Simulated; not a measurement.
Molecule: NH2 (charge 0, doublet). SMILES: [NH2]

Atoms: N1, H2, H3. Bonds: N1-H2, N1-H3.

Optimised bond lengths (Å) and angles (degrees) at several levels: SVWN5/def2-TZVP with the program; r2SCAN/def2-TZVP with the program; B3LYP-D3(BJ)/def2-TZVP with the program.

| coordinate | SVWN5/def2-TZVP | r2SCAN/def2-TZVP | B3LYP-D3(BJ)/def2-TZVP |
|---|---|---|---|
| N1-H2 | 1.040 | 1.029 | 1.028 |
| H2-N1-H3 | 102.9 | 102.7 | 103.3 |
